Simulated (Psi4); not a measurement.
# O2 (oxygen) at UCC3/cc-pCVDZ

What is the vertical electron affinity of O2 (oxygen) at UCC3/cc-pCVDZ? 

Program for the calculation: Psi4 1.11.

**1. The molecule**

O2 has 2 atoms, charge 0, and is taken as a triplet. SMILES: `O=O`. The shape is that of a GFN2-xTB (4 decimals) optimisation.

Bond lengths: O1–O2 1.210 Å.

**2. The energy at UCC3/cc-pCVDZ**

o2.sdf

```

     RDKit          3D

  2  1  0  0  0  0  0  0  0  0999 V2000
    0.5169   -0.1672    0.2662 O   0  0  0  0  0  0  0  0  0  0  0  0
   -0.5169    0.1672   -0.2662 O   0  0  0  0  0  0  0  0  0  0  0  0
  2  1  2  0
M  END
$$$$
```

o2.py

```python
import psi4
from rdkit import Chem

psi4.set_memory(1600000000)
psi4.set_num_threads(1)
psi4.core.set_output_file('output.dat', False)

rd = Chem.SDMolSupplier('o2.sdf', removeHs=False, sanitize=False)[0]
xyz = rd.GetConformer().GetPositions()
atoms = '\n'.join(f'{a.GetSymbol()} {x:.4f} {y:.4f} {z:.4f}' for a, (x, y, z) in zip(rd.GetAtoms(), xyz))
geom = psi4.geometry('0 3\n' + atoms + '\nno_reorient\nno_com')

psi4.set_options({
    'basis': 'cc-pCVDZ',
    'reference': 'uhf',
    'freeze_core': True,
    'scf_type': 'pk',
})

e = psi4.energy("cc3")
print(f'total energy {e:.8f} hartree = {e * 27.211386:.5f} eV')
```

The run is started by

```console
python o2.py
```

output.dat:

```text
[...]
  Running in ci symmetry.
[...]
  Nuclear repulsion =   27.990345580025050
[...]
  Multiplicity = 3
[...]
  Nalpha       = 9
  Nbeta        = 7
[...]
    Number of basis functions: 36
[...]
   @UHF iter   1:  -149.58654671489953   -7.39463e-01   1.19468e-02 ADIIS/DIIS
[...]
   @UHF iter  10:  -149.62768316480657   -2.84217e-13   3.74886e-09 DIIS
[...]
   @S^2 Observed:                2.033429068E+00
[...]
    Orbital Energies [Eh]
    ---------------------
    Alpha Occupied:
       1Ag   -20.750157     1Au   -20.749518     2Ag    -1.716417
       2Au    -1.202669     3Au    -0.836853     4Au    -0.836853
       3Ag    -0.757399     4Ag    -0.550493     5Ag    -0.550493
    Alpha Virtual:
       5Au     0.424606     6Au     1.051627     7Au     1.051627
       8Au     1.063519     6Ag     1.141658     7Ag     1.161853
       8Ag     1.161853     9Ag     1.262250     9Au     1.821408
      10Au     2.368006    11Au     2.368006    10Ag     2.627193
      11Ag     2.627193    12Au     2.934582    13Au     2.934582
      12Ag     3.128999    13Ag     3.637012    14Ag     3.637012
[...]
  @UHF Final Energy:  -149.62768316480657
   => Energetics <=
    Nuclear Repulsion Energy =             27.9903455800250498
    One-Electron Energy =                -261.4741169344591185
    Two-Electron Energy =                  83.8560881896275134
    Total Energy =                       -149.6276831648065411
  UHF NO Occupations:
  HONO-2 :    4 Au 1.9936712
  HONO-1 :    4 Ag 1.0000000
[...]
 Multipole Moments:
 ------------------------------------------------------------------------------------
     Multipole            Electronic (a.u.)      Nuclear  (a.u.)        Total (a.u.)
 ------------------------------------------------------------------------------------
 L = 1.  Multiply by 2.5417464519 to convert [e a0] to [Debye]
 Dipole X            :          0.0000000            0.0000000            0.0000000
 Dipole Y            :          0.0000000            0.0000000            0.0000000
 Dipole Z            :          0.0000000            0.0000000            0.0000000
 Magnitude           :                                                    0.0000000
[...]
      * MP2 total energy                      = -149.978973560821714
[...]
```

The script printed:

```text
total energy -149.99208622 hartree = -4081.49255 eV
```

It took 26 s on 1 thread of Intel Xeon Platinum 8259CL at 2.50GHz (Skylake/Cascade Lake), shared host; peak memory 0.24 GiB.

**3. The doublet anion, same level**

input.inp

```
memory 1600 MB

molecule geom {
  -1 2
  O
  O 1 1.210082
  no_reorient
  no_com
}

set {
  basis cc-pCVDZ
  reference uhf
  freeze_core true
  scf_type pk
}

E, wfn = energy('cc3', return_wfn=True)
print_variables()
```

The run is started by

```console
psi4 -i input.inp -o input.out -n 1
```

input.out:

```text
[...]
  Running in d2h symmetry.
[...]
  Nuclear repulsion =   27.987641732444583
[...]
  Multiplicity = 2
[...]
  Nalpha       = 9
  Nbeta        = 8
[...]
    Number of basis functions: 36
[...]
   @UHF iter   1:  -149.52143410587357   -6.74719e-01   2.20004e-02 DIIS/ADIIS
[...]
   @UHF iter  11:  -149.56403287114571   -2.84217e-14   3.61474e-09 DIIS
[...]
   @S^2 Observed:                7.624672595E-01
[...]
    Orbital Energies [Eh]
    ---------------------
    Alpha Occupied:
       1Ag   -20.235062     1B1u  -20.234461     2Ag    -1.222125
       2B1u   -0.715545     1B3u   -0.372255     1B2u   -0.321412
       3Ag    -0.296911     1B2g   -0.077764     1B3g   -0.021703
    Alpha Virtual:
       3B1u    0.847333     2B3u    1.463554     4B1u    1.482035
       2B2u    1.500476     4Ag     1.533315     2B2g    1.556867
       2B3g    1.592098     5Ag     1.690313     5B1u    2.240550
       3B3u    2.816116     3B2u    2.852034     6Ag     3.107782
       1B1g    3.108322     1Au     3.418215     6B1u    3.418339
       7Ag     3.601418     3B2g    4.086285     3B3g    4.126038
[...]
  @UHF Final Energy:  -149.56403287114571
   => Energetics <=
    Nuclear Repulsion Energy =             27.9876417324445832
    One-Electron Energy =                -268.7063369344832608
    Two-Electron Energy =                  91.1546623308929469
    Total Energy =                       -149.5640328711457414
  UHF NO Occupations:
  HONO-2 :    2B1u 1.9990067
  HONO-1 :    1B3u 1.9952690
[...]
 Multipole Moments:
 ------------------------------------------------------------------------------------
     Multipole            Electronic (a.u.)      Nuclear  (a.u.)        Total (a.u.)
 ------------------------------------------------------------------------------------
 L = 1.  Multiply by 2.5417464519 to convert [e a0] to [Debye]
 Dipole X            :          0.0000000            0.0000000            0.0000000
 Dipole Y            :          0.0000000            0.0000000            0.0000000
 Dipole Z            :          0.0000000           -0.0000000           -0.0000000
 Magnitude           :                                                    0.0000000
[...]
      * MP2 total energy                      = -149.911340201487548
[...]
```

Wall time 26 s (1 thread of Intel Xeon Platinum 8259CL at 2.50GHz (Skylake/Cascade Lake), shared host); peak memory 0.21 GiB.

**4. Outcome**

Level: UCC3/cc-pCVDZ, 2 core orbitals frozen.

| quantity | value |
| --- | --- |
| triplet O2: ground-state or mean-field energy | -149.99209 Eh |
| triplet O2: HOMO energy (Hartree–Fock orbitals) (highest over α and β) | -14.98 eV |
| triplet O2: LUMO energy (Hartree–Fock orbitals) (lowest over α and β) | 3.09 eV |
| triplet O2: correlation energy (2 core orbitals frozen) | -364.4 mEh |
| triplet O2: ⟨S²⟩ of the reference determinant | 2.033 |
| triplet O2: T1 diagnostic | 0.019 |
| doublet anion: ground-state or mean-field energy | -149.92634 Eh |
| doublet anion: HOMO energy (Hartree–Fock orbitals) (highest over α and β) | 0.22 eV |
| doublet anion: LUMO energy (Hartree–Fock orbitals) (lowest over α and β) | 14.30 eV |
| doublet anion: correlation energy (2 core orbitals frozen) | -362.3 mEh |
| doublet anion: ⟨S²⟩ of the reference determinant | 0.762 |
| doublet anion: T1 diagnostic | 0.012 |
| vertical electron affinity (to the doublet anion) | -1.789 eV |

In words: The anion lies 1.79 eV (41 kcal/mol) above the neutral: the electron isn't bound at this level, and such a value depends on the basis. Without diffuse functions anions come out too high. The HOMO (doublet anion) lies at positive energy, 0.22 eV: the electron is unbound at this level or held by a compact basis; values depend on the basis.
